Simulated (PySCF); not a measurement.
Screening by computed properties: pick the candidate that meets the target.

Species are written as SMILES; each is one conformer at its optimised geometry, gas phase, non-relativistic unless stated; the electronic structure was computed with PySCF and density fitting.

The conformers computed, where there is a choice (atom-mapped SMILES and torsion angles):
- `[SiH3:1][C:2]#[C:3][SiH2:4][O:5][SiH3:6]`: C3–Si4–O5–Si6 -25°
- `[O:1]=[C:2]([SiH2:3][O:4][SiH3:5])[C:6]([F:7])([F:8])[F:9]`: O1–C2–Si3–O4 -5°, C2–Si3–O4–Si5 8°, O1–C2–C6–F7 111°
- `[CH3:1][NH:2][P:3]1(=[NH:4])[CH:5]=[CH:6][CH:7]=[CH:8]1`: C1–N2–P3–N4 -47°
- `[CH:1]#[C:2][P@:3](=[O:4])([OH:5])[CH2:6][CH3:7]`: C2–P3–C6–C7 55°, H–O5–P3–C2 114°
- `[CH3:1][O:2][CH:3]=[O:4]`: C1–O2–C3–O4 0°
- `[CH3:1][NH:2][Si:3]([F:4])([F:5])[N:6]([CH3:7])[CH3:8]`: C1–N2–Si3–F4 -79°, N2–Si3–N6–C7 -43°
- `[CH:1]#[C:2][Si@H:3]([SiH3:4])[O:5][SiH3:6]`: C2–Si3–O5–Si6 60°

The conformers of `O=C1C[SiH2][SiH2][SiH2]1` aren't listed.

Question: Wanted: HOMO energy between -9.4 eV and -8.2 eV (CAM-B3LYP/def2-SVPD) and lowest triplet excitation (Tamm–Dancoff) below 4.9 eV (TDA CAM-B3LYP/def2-SVPD), at GFN2-xTB geometries. Which candidate meets both?
A. `[SiH3]O[SiH2]C#C[SiH3]`
B. `CNP1(=N)C=CC=C1`
C. `O=C(C(F)(F)F)[SiH2]O[SiH3]`
D. `CN[Si](F)(F)N(C)C`
E. `COC=O`
F. `C#C[P@](=O)(O)CC`
G. `O=C1C[SiH2][SiH2][SiH2]1`

Answer: C. Computed values:
```
                   species  HOMO energy  lowest triplet excitation (Tamm–Dancoff)
                     COC=O     -9.97 eV                                   5.46 eV
          C#C[P@](=O)(O)CC     -9.69 eV                                   5.08 eV
    [SiH3]O[SiH2]C#C[SiH3]     -9.48 eV                                   4.68 eV
O=C(C(F)(F)F)[SiH2]O[SiH3]     -9.36 eV                                   2.71 eV
         CN[Si](F)(F)N(C)C     -8.28 eV                                   6.17 eV
  O=C1C[SiH2][SiH2][SiH2]1     -8.07 eV                                   2.83 eV
           CNP1(=N)C=CC=C1     -7.66 eV                                   2.54 eV
```

Question: Wanted: dipole moment between 2.4 D and 4 D (CAM-B3LYP/def2-SVPD) and smallest rotational constant below 1.2 GHz (GFN2-xTB), at GFN2-xTB geometries. Which candidate meets both?
A. `O=C1CCC(=O)O1`
B. `COC=O`
C. `[SiH3]C#C[SiH2]O[SiH3]`
D. `CN[Si](F)(F)N(C)C`
E. `C#C[P@](=O)(O)CC`
F. `CNP1(=N)C=CC=C1`

Answer: D. Computed values:
```
               species  dipole moment  smallest rotational constant
[SiH3]C#C[SiH2]O[SiH3]         0.57 D                     0.553 GHz
                 COC=O         2.10 D                     5.263 GHz
       CNP1(=N)C=CC=C1         2.66 D                     1.320 GHz
     CN[Si](F)(F)N(C)C         2.89 D                     1.053 GHz
      C#C[P@](=O)(O)CC         3.21 D                     1.551 GHz
         O=C1CCC(=O)O1         4.58 D                     1.743 GHz
```

Question: Wanted: static isotropic polarisability between 90 au and 100 au (CAM-B3LYP/def2-SVPD) and electronic spatial extent ⟨r²⟩ about the centre of nuclear charge above 500 bohr² (CAM-B3LYP/def2-SVPD), at GFN2-xTB geometries. Which candidate meets both?
A. `[SiH3]C#C[SiH2]O[SiH3]`
B. `COC=O`
C. `O=C1CCC(=O)O1`
D. `CNP1(=N)C=CC=C1`
E. `O=[P@@](C#C)(O)CC`
F. `O=C([SiH2]O[SiH3])C(F)(F)F`

Answer: D. Computed values:
```csv
species,static isotropic polarisability,electronic spatial extent ⟨r²⟩ about the centre of nuclear charge
COC=O,33.3 au,257 bohr²
O=C1CCC(=O)O1,53.0 au,657 bohr²
O=[P@@](C#C)(O)CC,73.7 au,888 bohr²
O=C([SiH2]O[SiH3])C(F)(F)F,81.0 au,2078 bohr²
CNP1(=N)C=CC=C1,93.0 au,1062 bohr²
[SiH3]C#C[SiH2]O[SiH3],104.0 au,1974 bohr²
```

Question: Wanted: lowest singlet excitation above 6.1 eV (TDDFT CAM-B3LYP/def2-SVPD) and HOMO–LUMO gap above 10 eV (CAM-B3LYP/def2-SVPD), at GFN2-xTB geometries. Which candidate meets both?
A. `[SiH3]C#C[SiH2]O[SiH3]`
B. `C#C[Si@H]([SiH3])O[SiH3]`
C. `CN[Si](F)(F)N(C)C`
D. `COC=O`
E. `O=C([SiH2]O[SiH3])C(F)(F)F`
F. `C#C[P@](=O)(O)CC`

Answer: F. Computed values:
```csv
species,lowest singlet excitation,HOMO–LUMO gap
O=C([SiH2]O[SiH3])C(F)(F)F,3.41 eV,8.18 eV
[SiH3]C#C[SiH2]O[SiH3],5.55 eV,9.66 eV
C#C[Si@H]([SiH3])O[SiH3],5.79 eV,9.42 eV
COC=O,6.02 eV,11.15 eV
C#C[P@](=O)(O)CC,6.15 eV,10.33 eV
CN[Si](F)(F)N(C)C,6.33 eV,9.30 eV
```

Timing: 9 timed runs behind this (TDDFT CAM-B3LYP/def2-SVPD; inputs of 8 to 18 atoms) took 7.8 s to 2.1 min of wall time each (median 47 s), on one thread of Arm Neoverse N1 or Intel Xeon 6975P-C (where recorded). Some hosts were shared with other jobs, which can slow a run.
